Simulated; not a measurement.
Molecule: (E)-3-methylhex-3-ene, C₇H₁₄ (charge 0, singlet). SMILES: CC/C=C(\C)CC
Structure (B3LYP-D3(BJ)/def2-TZVP minimum search):
```xyz
21

C      3.0336     0.7132    -0.1198
C      2.0083    -0.3327     0.3336
C      0.6403     0.2527     0.5124
C     -0.4739    -0.0117    -0.1734
C     -0.5600    -1.0034    -1.3009
C     -1.7636     0.6966     0.1626
C     -2.8607    -0.2339     0.6925
H      4.0340     0.2816    -0.1910
H      3.0775     1.5482     0.5830
H      2.7655     1.1184    -1.0974
H      2.3381    -0.7572     1.2885
H      1.9932    -1.1607    -0.3758
H      0.5729     1.0046     1.2965
H     -1.1620    -1.8718    -1.0193
H      0.4141    -1.3668    -1.6197
H     -1.0512    -0.5505    -2.1672
H     -1.5629     1.4742     0.9025
H     -2.1371     1.2047    -0.7343
H     -3.1463    -0.9841    -0.0464
H     -3.7576     0.3328     0.9494
H     -2.5222    -0.7579     1.5887
```


Wanted: enthalpy of formation at 298 K (from the atomisation energy, B3LYP-D3(BJ)/def2-TZVP harmonic zero-point and thermal terms from the program, and the atoms' enthalpies of formation in the G2/97 table; no spin-orbit terms, and no core term in the frozen-core levels), in kcal/mol. Valence correlation only, unless marked. UHF or UKS for open shells. Spin-orbit coupling is left out. No relativistic terms. The coupled-cluster limit lacks core correlation, which all-electron functionals hold. Basis-set limits of correlation are two-point, X^-3; Hartree-Fock from the larger set. [CCSD(T)-MP2]/basis is that difference in the basis named.

Measured: -18.4 kcal/mol (CRC Handbook, as tabulated in the package chemicals); it holds spin-orbit and relativistic effects, and any other conformers, which these rows lack, and core correlation, which the frozen-core levels lack. This is an older compilation, not checked against later work.

```tsv
level	program	enthalpy of formation at 298 K (kcal/mol)	error against measurement
PBE/def2-TZVPD	unnamed code	-44.2	-25.8
revPBE/def2-TZVPD	unnamed code	21.0	39.4
r2SCAN-D4/def2-TZVPD	unnamed code + dftd4	-19.0	-0.6
PBE0/6-31G*	unnamed code	-31.5	-13.1
RI-MP2/aug-cc-pVTZ	unnamed code	-0.2	18.2
RI-MP2/CBS(cc-pVTZ,cc-pVQZ)	unnamed code	-35.5	-17.1
CCSD/6-31G*	unnamed code	160.8	179.2
CCSD/aug-cc-pVDZ	unnamed code	123.9	142.3
RI-MP2/CBS(aug-cc-pVTZ,aug-cc-pVQZ)+[CCSD(T)-MP2]/aug-cc-pVDZ	unnamed code	-12.9	5.5
RI-MP2/CBS(aug-cc-pVTZ,aug-cc-pVQZ)+[CCSD(T)-MP2]/aug-cc-pVTZ	unnamed code	-15.7	2.7
```

Nearest to the measured value here: r2SCAN-D4/def2-TZVPD; farthest: CCSD/6-31G*.
